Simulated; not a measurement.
Input file for the program: R-CCSD(T)/aug-cc-pV(T+d)Z on HCl (SMILES Cl) with ghost functions. Files ending in .json are basis or fitting sets from the Basis Set Exchange.

Input:
```yaml
crystal:
  periodic: [false, false, false]
  atoms:
    - {symbol: Cl, position_ang: [-0.23466976, 0.31584645, -0.70187454]}
    - {symbol: H, position_ang: [-0.51165338, 0.48619689, 0.55671537]}
basis:
  gaussian:
    orbitals: aug-cc-pV_T+d_Z.json
    ghost_atoms:
      - {symbol: S, position_ang: [-0.90400148, 0.61446653, 2.90848150]}
      - {symbol: H, position_ang: [0.38999690, 0.37991787, 3.18275159]}
      - {symbol: H, position_ang: [-1.21855490, -0.69004383, 2.97155344]}
magnetization: {spin_polarized: false}
correlation: {method: ccsd_t, electrons: outside_noble_gas}
scf: {lower_state_search: off}
```

The head of its log:

```
WARN dft: RAYON_NUM_THREADS=1 ignored (pool sized by the plan → 1); use --threads N
Functional definition: HF
these checks for a lower state are left out or cut short: stability, starts, cluster_reference, orbital_swaps, neighbouring_geometries, increment
integrals: 0.59 GiB planned
1002 factors; integrals over basis functions are off by at most 1.0e-3 eV
mean field: 0.37 GiB planned
mean field evaluation 1: about -12519.7656 eV, gradient 1.0e1 eV
mean field evaluation 2: about -12519.7663 eV, gradient 1.0e1 eV
mean field evaluation 4: about -12520.1675 eV, gradient 1.1e0 eV
mean field evaluation 8: about -12520.1764 eV, gradient 2.2e-5 eV
mean field -12520.17637348 eV, -460.1079952450 hartree, gradient 9.5e-7 eV, S^2 0.000000; 0 other end points of the search recorded, 0 dependent functions left out
5 core orbitals not correlated
reference -12520.17637348 eV, -460.1079952450 hartree; 4, 4 occupied and 170, 170 virtual orbitals, 1002 factors
```

Q: Predict the final total energy.

A: -460.3457 hartree (reference determinant -460.1080, T1 diagnostic 0.006).
